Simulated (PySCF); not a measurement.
# C₃H₄F₂: NMR shifts at several levels of theory

How much do the NMR shifts of C₃H₄F₂ (`C=CC(F)F`) depend on the level of theory, and what does each level cost?

The runs use PySCF 2.14.0, with density-fitted response routines of our own; the level of theory stands in each step. All values are computed, except where a source is named. Atoms are numbered from 0 throughout.

### Step 1. The molecule as given

9 atoms, charge 0, multiplicity 1; geometry from: GFN2-xTB. The atoms were then displaced at random by about 0.01 Å, so the start is not that level's minimum.

Bonds of the start (Å): C0–C1 1.35, C1–C2 1.51, C2–F3 1.33, C2–F4 1.36, C0–H5 1.06, C0–H6 1.08, C1–H7 1.08, C2–H8 1.11.

### Step 2. Optimising the geometry at PBE0-D3(BJ)/def2-SVP

What the job is given:

```
{"job": {"xc": "PBE0", "basis": "def2-SVP", "d3": "d3bj", "grid": 1, "shake": 0.01, "kind": "geom"}, "charge": 0, "multiplicity": 1}
C      1.394300     0.141590     0.232520
C      0.084450     0.361410     0.451590
C     -1.025570    -0.317150    -0.320670
F     -1.859230     0.599850    -0.795390
F     -0.544860    -1.002360    -1.396230
H      1.709080    -0.505260    -0.540020
H      2.139840     0.671340     0.801870
H     -0.259530     1.052890     1.202760
H     -1.580670    -1.019470     0.329830
```

The run is started by

```console
> OMP_NUM_THREADS=1 python probes_run.py task.json out
```

The driver reads the jobs from task.json and runs them one after another.

What it wrote:

```text
step   0  E = -315.81325254  max force = 0.035545
step   1  E = -315.81540197  max force = 0.010296
step   2  E = -315.81568134  max force = 0.004555
step   3  E = -315.81578045  max force = 0.006449
step   4  E = -315.81592532  max force = 0.001121
step   5  E = -315.81596274  max force = 0.000849
step   6  E = -315.81599460  max force = 0.000402
step   7  E = -315.81604108  max force = 0.001299
step   8  E = -315.81605244  max force = 0.001197
step   9  E = -315.81605698  max force = 0.000404
optimisation converged
```

It took 24 s on 1 thread of Arm Neoverse V1, shared host; peak memory 0.38 GiB.

Along the way:

```
step  energy from step 0 (eV)  largest force component (eV/Å)
   0                   0.0000                          1.8278
   1                  -0.0585                          0.5294
   2                  -0.0661                          0.2342
   3                  -0.0688                          0.3316
   4                  -0.0727                          0.0576
   5                  -0.0737                          0.0437
   6                  -0.0746                          0.0207
   7                  -0.0759                          0.0668
   8                  -0.0762                          0.0616
   9                  -0.0763                          0.0208
```

Close pairs (by a distance rule), those that changed most:

```
 bond  before (Å)  after (Å)  change (Å)
C0–H5       1.056      1.093      +0.037
C2–F3       1.327      1.355      +0.028
C1–C2       1.513      1.495      -0.018
C1–H7       1.077      1.095      +0.018
C0–C1       1.346      1.330      -0.016
C0–H6       1.077      1.092      +0.015
C2–F4       1.363      1.351      -0.012
C2–H8       1.107      1.107      +0.000
```

The end geometry stands in the next job.

```
                         at the end point                value
  point group (found at 0.08 Å tolerance)                   C1
rotational constants (GHz, main isotopes)  9.001, 4.207, 3.115
                        dipole moment (D)                 1.99
```

### Step 3. Nuclear shieldings: PBE0/pcSseg-2

What the job is given:

```
{"job": {"kind": "nmr", "xc": "PBE0", "basis": "pcSseg-2", "pop": false}, "charge": 0, "multiplicity": 1}
C      1.372084     0.294892    -0.022027
C      0.116753     0.401486     0.404706
C     -1.009734    -0.424768    -0.126756
F     -2.033137     0.379419    -0.502925
F     -0.626962    -1.146273    -1.202322
H      1.639566    -0.415679    -0.808371
H      2.167749     0.914934     0.397486
H     -0.165713     1.107507     1.192638
H     -1.402493    -1.129535     0.630747
```

Level: GIAO PBE0/pcSseg-2 NMR shielding, non-relativistic, gas phase.

What it wrote:

```text
coarse grid: 7912 points
cycle   1  E = -316.1027641339  dE =  5.683e-01  |g| = 6.927e-01  |ddm| = 1.959e+00
cycle   2  E = -316.0284665429  dE =  7.430e-02  |g| = 9.981e-01  |ddm| = 7.666e-01
cycle   3  E = -316.1806744087  dE = -1.522e-01  |g| = 7.804e-02  |ddm| = 4.524e-01
cycle   4  E = -316.1816359954  dE = -9.616e-04  |g| = 4.152e-02  |ddm| = 7.351e-02
cycle   5  E = -316.1820293533  dE = -3.934e-04  |g| = 1.140e-02  |ddm| = 3.120e-02
cycle   6  E = -316.1820579122  dE = -2.856e-05  |g| = 2.834e-03  |ddm| = 8.073e-03
cycle   7  E = -316.1820597739  dE = -1.862e-06  |g| = 3.637e-04  |ddm| = 1.806e-03
final grid: 78320 points
cycle   8  E = -316.1823833284  dE = -8.057e-05  |g| = 5.908e-03  |ddm| = 3.365e-02
cycle   9  E = -316.1823803571  dE =  2.971e-06  |g| = 7.448e-03  |ddm| = 7.865e-03
cycle  10  E = -316.1823910195  dE = -1.066e-05  |g| = 9.217e-04  |ddm| = 3.985e-03
cycle  11  E = -316.1823911391  dE = -1.195e-07  |g| = 3.224e-04  |ddm| = 6.830e-04
cycle  12  E = -316.1823911568  dE = -1.769e-08  |g| = 1.031e-04  |ddm| = 2.038e-04
cycle  13  E = -316.1823911592  dE = -2.392e-09  |g| = 3.315e-05  |ddm| = 8.355e-05
cycle  14  E = -316.1823911594  dE = -2.436e-10  |g| = 6.127e-06  |ddm| = 2.381e-05
converged SCF energy = -316.1823911594

GIAO shielding tensors (ppm)
atom      isotropic    diamagn.    paramagn.     s11        s22        s33       span
  0 C       53.597     252.899    -199.303    -67.762     53.754    174.798    242.560
  1 C       39.065     256.616    -217.551    -82.651     57.276    142.569    225.220
  2 C       65.059     235.418    -170.359     44.678     65.358     85.142     40.464
  3 F      302.737     466.722    -163.985    197.654    334.255    376.301    178.648
  4 F      323.791     469.580    -145.790    227.839    336.999    406.535    178.696
  5 H       25.192      30.912      -5.721     21.906     24.163     29.506      7.599
  6 H       25.506      29.673      -4.167     23.091     25.024     28.403      5.312
  7 H       25.050      30.972      -5.922     22.995     24.613     27.542      4.547
  8 H       25.079      27.961      -2.882     22.536     24.353     28.349      5.813
```

It took 24 s on 1 thread of Arm Neoverse V1, shared host; peak memory 0.98 GiB.

The references, computed at this level on geometries of the same kind, shield at (ppm): 1H TMS 31.25, 13C TMS 184.1, 19F CFCl3 175.8. Their shielding less the atom's gives the shift. The references are single molecules in the gas phase, so shifts against H2O, NH3, PH3, H3PO4 or CFCl3 are not on the usual liquid scales and can be off by tens of ppm. Atoms listed in one row are averaged.

```
 atoms                                  environment  σ (ppm)  δ (ppm)
    C1                                    alkene CH     39.1    145.1
    C0                         terminal =CH2 carbon     53.6    130.5
    C2                 allylic sp3 CH bonded to 2 F     65.1    119.1
    H7                     hydrogen on an alkene CH    25.05     6.19
    H8  hydrogen on an allylic sp3 CH bonded to 2 F    25.08     6.17
    H5           hydrogen on a terminal =CH2 carbon    25.19     6.05
    H6           hydrogen on a terminal =CH2 carbon    25.51     5.74
F3, F4                      fluorine of a CF2 group    313.3   -137.5
```

### Step 4. Shielding tensors: mPW1PW91/pcSseg-2

The job, as its differences from that of step 3:

```diff
@@ -1,2 +1,2 @@
-{"job": {"kind": "nmr", "xc": "PBE0", "basis": "pcSseg-2", "pop": false}, "charge": 0, "multiplicity": 1}
+{"job": {"kind": "nmr", "xc": "mPW1PW91", "basis": "pcSseg-2", "pop": false}, "charge": 0, "multiplicity": 1}
 C      1.372084     0.294892    -0.022027
```

Level: GIAO mPW1PW91/pcSseg-2 NMR shielding, non-relativistic, gas phase.

What it wrote:

```text
coarse grid: 7912 points
cycle   1  E = -316.3562919265  dE =  5.692e-01  |g| = 7.118e-01  |ddm| = 1.952e+00
cycle   2  E = -316.2779179531  dE =  7.837e-02  |g| = 1.027e+00  |ddm| = 7.774e-01
cycle   3  E = -316.4377589570  dE = -1.598e-01  |g| = 7.890e-02  |ddm| = 4.617e-01
cycle   4  E = -316.4387525374  dE = -9.936e-04  |g| = 4.187e-02  |ddm| = 7.504e-02
cycle   5  E = -316.4391525859  dE = -4.000e-04  |g| = 1.170e-02  |ddm| = 3.150e-02
cycle   6  E = -316.4391829681  dE = -3.038e-05  |g| = 2.813e-03  |ddm| = 8.203e-03
cycle   7  E = -316.4391848000  dE = -1.832e-06  |g| = 3.775e-04  |ddm| = 1.796e-03
final grid: 78320 points
cycle   8  E = -316.4384738085  dE = -7.343e-05  |g| = 4.604e-03  |ddm| = 3.106e-02
cycle   9  E = -316.4384720844  dE =  1.724e-06  |g| = 5.770e-03  |ddm| = 5.999e-03
cycle  10  E = -316.4384783600  dE = -6.276e-06  |g| = 6.985e-04  |ddm| = 3.013e-03
cycle  11  E = -316.4384784232  dE = -6.317e-08  |g| = 2.827e-04  |ddm| = 5.467e-04
cycle  12  E = -316.4384784372  dE = -1.406e-08  |g| = 7.994e-05  |ddm| = 1.761e-04
cycle  13  E = -316.4384784386  dE = -1.393e-09  |g| = 2.858e-05  |ddm| = 6.610e-05
cycle  14  E = -316.4384784388  dE = -1.860e-10  |g| = 5.051e-06  |ddm| = 2.048e-05
converged SCF energy = -316.4384784388

GIAO shielding tensors (ppm)
atom      isotropic    diamagn.    paramagn.     s11        s22        s33       span
  0 C       52.907     253.118    -200.211    -68.762     53.459    174.025    242.787
  1 C       38.583     256.409    -217.827    -83.330     57.055    142.023    225.354
  2 C       64.417     235.699    -171.282     44.067     64.726     84.460     40.393
  3 F      303.726     466.952    -163.226    198.723    335.554    376.901    178.178
  4 F      324.459     469.776    -145.317    228.579    338.232    406.565    177.986
  5 H       25.253      30.930      -5.677     21.968     24.216     29.574      7.605
  6 H       25.571      29.659      -4.088     23.156     25.091     28.465      5.309
  7 H       25.124      30.983      -5.859     23.079     24.675     27.617      4.538
  8 H       25.137      27.921      -2.784     22.611     24.416     28.384      5.773
```

It took 19 s on 1 thread of Arm Neoverse V1, shared host; peak memory 0.98 GiB.

In short: δ C1 144.9, C0 130.6, C2 119.1, F3 -136.9, H7 6.17, H8 6.16 ppm (means over like atoms).

### Step 5. Nuclear shieldings: WP04/pcSseg-2

The job, as its differences from that of step 4:

```diff
@@ -1,2 +1,2 @@
-{"job": {"kind": "nmr", "xc": "mPW1PW91", "basis": "pcSseg-2", "pop": false}, "charge": 0, "multiplicity": 1}
+{"job": {"kind": "nmr", "xc": "WP04", "basis": "pcSseg-2", "pop": false}, "charge": 0, "multiplicity": 1}
 C      1.372084     0.294892    -0.022027
```

Level: GIAO WP04/pcSseg-2 NMR shielding, non-relativistic, gas phase.

What it wrote:

```text
coarse grid: 7912 points
cycle   1  E = -322.6349078475  dE =  5.469e-01  |g| = 1.092e+00  |ddm| = 1.920e+00
cycle   2  E = -322.3611463282  dE =  2.738e-01  |g| = 1.732e+00  |ddm| = 1.303e+00
cycle   3  E = -322.8069410341  dE = -4.458e-01  |g| = 1.606e-01  |ddm| = 8.715e-01
cycle   4  E = -322.8114324481  dE = -4.491e-03  |g| = 7.861e-02  |ddm| = 1.519e-01
cycle   5  E = -322.8127414630  dE = -1.309e-03  |g| = 3.297e-02  |ddm| = 6.284e-02
cycle   6  E = -322.8130071432  dE = -2.657e-04  |g| = 4.924e-03  |ddm| = 2.084e-02
cycle   7  E = -322.8130125945  dE = -5.451e-06  |g| = 1.350e-03  |ddm| = 3.624e-03
final grid: 78320 points
cycle   8  E = -322.8137598461  dE = -1.247e-04  |g| = 8.021e-03  |ddm| = 4.688e-02
cycle   9  E = -322.8137478776  dE =  1.197e-05  |g| = 1.176e-02  |ddm| = 1.014e-02
cycle  10  E = -322.8137721748  dE = -2.430e-05  |g| = 1.133e-03  |ddm| = 5.652e-03
cycle  11  E = -322.8137723541  dE = -1.793e-07  |g| = 4.500e-04  |ddm| = 9.104e-04
cycle  12  E = -322.8137723920  dE = -3.795e-08  |g| = 1.342e-04  |ddm| = 2.958e-04
cycle  13  E = -322.8137723951  dE = -3.080e-09  |g| = 6.635e-05  |ddm| = 1.131e-04
cycle  14  E = -322.8137723961  dE = -1.031e-09  |g| = 1.605e-05  |ddm| = 4.531e-05
cycle  15  E = -322.8137723962  dE = -4.866e-11  |g| = 2.654e-06  |ddm| = 8.684e-06
converged SCF energy = -322.8137723962

GIAO shielding tensors (ppm)
atom      isotropic    diamagn.    paramagn.     s11        s22        s33       span
  0 C       42.239     253.449    -211.210    -78.681     43.821    161.578    240.259
  1 C       30.452     255.394    -224.942    -89.277     49.807    130.826    220.103
  2 C       49.569     236.763    -187.194     28.092     50.461     70.156     42.064
  3 F      302.618     470.524    -167.906    194.912    345.743    367.198    172.286
  4 F      321.881     473.090    -151.209    222.416    349.696    393.530    171.114
  5 H       25.797      31.257      -5.461     22.609     24.710     30.071      7.462
  6 H       26.127      29.891      -3.764     23.837     25.648     28.896      5.060
  7 H       25.776      30.992      -5.216     23.871     25.244     28.213      4.341
  8 H       25.476      28.126      -2.650     23.157     24.828     28.442      5.285
```

It took 20 s on 1 thread of Arm Neoverse V1, shared host; peak memory 0.98 GiB.

Key values: δ C1 141.6, C0 129.9, C2 122.5, F3 -134.9, H8 6.14, H7 5.84 ppm (means over like atoms).

### Step 6. Shielding tensors: B97-2/pcSseg-2

The job, as its differences from that of step 5:

```diff
@@ -1,2 +1,2 @@
-{"job": {"kind": "nmr", "xc": "WP04", "basis": "pcSseg-2", "pop": false}, "charge": 0, "multiplicity": 1}
+{"job": {"kind": "nmr", "xc": "B97-2", "basis": "pcSseg-2", "pop": false}, "charge": 0, "multiplicity": 1}
 C      1.372084     0.294892    -0.022027
```

Method: GIAO B97-2/pcSseg-2 NMR shielding, non-relativistic, gas phase.

What it wrote:

```text
coarse grid: 7912 points
cycle   1  E = -316.3284491285  dE =  5.564e-01  |g| = 7.373e-01  |ddm| = 1.962e+00
cycle   2  E = -316.2324868535  dE =  9.596e-02  |g| = 1.094e+00  |ddm| = 8.342e-01
cycle   3  E = -316.4146757967  dE = -1.822e-01  |g| = 8.485e-02  |ddm| = 5.084e-01
cycle   4  E = -316.4158769479  dE = -1.201e-03  |g| = 4.475e-02  |ddm| = 8.228e-02
cycle   5  E = -316.4163380777  dE = -4.611e-04  |g| = 1.311e-02  |ddm| = 3.366e-02
cycle   6  E = -316.4163775990  dE = -3.952e-05  |g| = 2.769e-03  |ddm| = 9.018e-03
cycle   7  E = -316.4163793716  dE = -1.773e-06  |g| = 4.585e-04  |ddm| = 1.820e-03
final grid: 78320 points
cycle   8  E = -316.4120462398  dE = -8.849e-05  |g| = 7.322e-03  |ddm| = 4.433e-02
cycle   9  E = -316.4120407444  dE =  5.495e-06  |g| = 9.555e-03  |ddm| = 7.774e-03
cycle  10  E = -316.4120530268  dE = -1.228e-05  |g| = 7.840e-04  |ddm| = 4.427e-03
cycle  11  E = -316.4120531276  dE = -1.009e-07  |g| = 3.268e-04  |ddm| = 6.722e-04
cycle  12  E = -316.4120531497  dE = -2.211e-08  |g| = 1.301e-04  |ddm| = 2.914e-04
cycle  13  E = -316.4120531539  dE = -4.175e-09  |g| = 2.019e-05  |ddm| = 8.463e-05
cycle  14  E = -316.4120531540  dE = -9.004e-11  |g| = 2.825e-06  |ddm| = 1.436e-05
converged SCF energy = -316.4120531540

GIAO shielding tensors (ppm)
atom      isotropic    diamagn.    paramagn.     s11        s22        s33       span
  0 C       56.033     253.346    -197.313    -62.099     56.783    173.415    235.514
  1 C       41.695     256.841    -215.146    -76.912     59.833    142.164    219.075
  2 C       65.480     236.020    -170.540     45.056     65.945     85.439     40.383
  3 F      304.026     467.307    -163.281    200.301    336.626    375.151    174.850
  4 F      324.634     470.210    -145.576    229.714    339.753    404.435    174.721
  5 H       25.366      31.081      -5.715     22.170     24.323     29.605      7.435
  6 H       25.691      29.747      -4.056     23.323     25.203     28.549      5.226
  7 H       25.228      31.148      -5.919     23.230     24.801     27.654      4.425
  8 H       25.185      27.995      -2.810     22.677     24.457     28.421      5.743
```

It took 24 s on 1 thread of Arm Neoverse V1, shared host; peak memory 0.98 GiB.

Key values: δ C1 141.8, C0 127.4, C2 118.0, F3 -136.9, H8 6.17, H7 6.13 ppm (means over like atoms).

### Step 7. NMR shieldings: BHandHLYP/pcSseg-2

The job, as its differences from that of step 6:

```diff
@@ -1,2 +1,2 @@
-{"job": {"kind": "nmr", "xc": "B97-2", "basis": "pcSseg-2", "pop": false}, "charge": 0, "multiplicity": 1}
+{"job": {"kind": "nmr", "xc": "BHandHLYP", "basis": "pcSseg-2", "pop": false}, "charge": 0, "multiplicity": 1}
 C      1.372084     0.294892    -0.022027
```

With the program's defaults for keys left out, this is: GIAO BHandHLYP/pcSseg-2 NMR shielding, non-relativistic, gas phase.

What it wrote:

```text
coarse grid: 7912 points
cycle   1  E = -316.2770744183  dE =  6.473e-01  |g| = 7.201e-01  |ddm| = 1.941e+00
cycle   2  E = -316.2702649242  dE =  6.809e-03  |g| = 8.059e-01  |ddm| = 6.476e-01
cycle   3  E = -316.3665075446  dE = -9.624e-02  |g| = 5.342e-02  |ddm| = 3.291e-01
cycle   4  E = -316.3669218733  dE = -4.143e-04  |g| = 3.025e-02  |ddm| = 4.620e-02
cycle   5  E = -316.3671252143  dE = -2.033e-04  |g| = 6.697e-03  |ddm| = 2.378e-02
cycle   6  E = -316.3671348266  dE = -9.612e-06  |g| = 1.988e-03  |ddm| = 5.354e-03
final grid: 78320 points
cycle   7  E = -316.3677860442  dE = -2.960e-05  |g| = 2.893e-03  |ddm| = 2.254e-02
cycle   8  E = -316.3677857289  dE =  3.153e-07  |g| = 3.166e-03  |ddm| = 3.973e-03
cycle   9  E = -316.3677877128  dE = -1.984e-06  |g| = 2.905e-04  |ddm| = 1.851e-03
cycle  10  E = -316.3677877266  dE = -1.376e-08  |g| = 1.260e-04  |ddm| = 2.587e-04
cycle  11  E = -316.3677877302  dE = -3.608e-09  |g| = 2.026e-05  |ddm| = 9.391e-05
cycle  12  E = -316.3677877302  dE = -6.867e-11  |g| = 7.917e-06  |ddm| = 1.557e-05
converged SCF energy = -316.3677877302

GIAO shielding tensors (ppm)
atom      isotropic    diamagn.    paramagn.     s11        s22        s33       span
  0 C       52.912     251.526    -198.614    -74.629     58.658    174.706    249.335
  1 C       39.647     254.999    -215.352    -87.780     62.929    143.793    231.573
  2 C       69.601     233.283    -163.683     52.147     68.861     87.795     35.648
  3 F      315.172     467.356    -152.184    210.726    349.945    384.845    174.119
  4 F      335.944     469.895    -133.951    239.388    351.910    416.532    177.144
  5 H       25.392      30.835      -5.443     22.132     24.159     29.885      7.754
  6 H       25.727      29.862      -4.135     23.265     25.062     28.852      5.587
  7 H       25.367      30.936      -5.569     23.345     24.783     27.973      4.629
  8 H       25.479      28.092      -2.613     22.950     24.621     28.865      5.915
```

Wall time 20 s (1 thread of Arm Neoverse V1, shared host); peak memory 1.2 GiB.

Key values: δ C1 144.6, C0 131.4, C2 114.7, F3 -123.5, H7 6.08, H5 6.06 ppm (means over like atoms).

### Step 8. Shielding tensors: CAM-B3LYP/pcSseg-2

The job, as its differences from that of step 7:

```diff
@@ -1,2 +1,2 @@
-{"job": {"kind": "nmr", "xc": "BHandHLYP", "basis": "pcSseg-2", "pop": false}, "charge": 0, "multiplicity": 1}
+{"job": {"kind": "nmr", "xc": "CAM-B3LYP", "basis": "pcSseg-2", "pop": false}, "charge": 0, "multiplicity": 1}
 C      1.372084     0.294892    -0.022027
```

Level: GIAO CAM-B3LYP/pcSseg-2 NMR shielding, non-relativistic, gas phase.

What it wrote:

```text
coarse grid: 7912 points
cycle   1  E = -316.3151855696  dE =  6.369e-01  |g| = 7.549e-01  |ddm| = 1.935e+00
cycle   2  E = -316.2759938159  dE =  3.919e-02  |g| = 9.660e-01  |ddm| = 7.174e-01
cycle   3  E = -316.4098711836  dE = -1.339e-01  |g| = 5.804e-02  |ddm| = 3.798e-01
cycle   4  E = -316.4103810535  dE = -5.099e-04  |g| = 2.734e-02  |ddm| = 4.650e-02
cycle   5  E = -316.4105394253  dE = -1.584e-04  |g| = 6.469e-03  |ddm| = 2.231e-02
cycle   6  E = -316.4105476859  dE = -8.261e-06  |g| = 2.473e-03  |ddm| = 5.347e-03
final grid: 78320 points
cycle   7  E = -316.4109298394  dE = -5.197e-05  |g| = 4.347e-03  |ddm| = 2.450e-02
cycle   8  E = -316.4109280978  dE =  1.742e-06  |g| = 5.388e-03  |ddm| = 5.635e-03
cycle   9  E = -316.4109334988  dE = -5.401e-06  |g| = 3.865e-04  |ddm| = 2.835e-03
cycle  10  E = -316.4109335208  dE = -2.209e-08  |g| = 1.701e-04  |ddm| = 3.583e-04
cycle  11  E = -316.4109335270  dE = -6.184e-09  |g| = 3.030e-05  |ddm| = 1.378e-04
cycle  12  E = -316.4109335271  dE = -1.119e-10  |g| = 1.487e-05  |ddm| = 1.988e-05
converged SCF energy = -316.4109335271

GIAO shielding tensors (ppm)
atom      isotropic    diamagn.    paramagn.     s11        s22        s33       span
  0 C       49.901     251.212    -201.310    -75.938     52.009    173.632    249.570
  1 C       34.864     254.973    -220.110    -91.344     55.888    140.047    231.391
  2 C       61.970     232.996    -171.026     41.926     61.702     82.282     40.356
  3 F      303.805     467.341    -163.536    197.885    335.727    377.802    179.917
  4 F      324.789     470.091    -145.302    227.645    338.116    408.604    180.959
  5 H       25.262      30.723      -5.461     21.962     24.208     29.616      7.654
  6 H       25.591      29.925      -4.334     23.157     25.084     28.531      5.374
  7 H       25.166      30.877      -5.711     23.072     24.705     27.722      4.650
  8 H       25.167      28.164      -2.997     22.630     24.474     28.398      5.769
```

Wall time 32 s (1 thread of Arm Neoverse V1, shared host); peak memory 1 GiB.

This run: δ C1 147.7, C0 132.7, C2 120.6, F3 -128.3, H7 6.17, H8 6.17 ppm (means over like atoms).

[end of part 1 of 2]
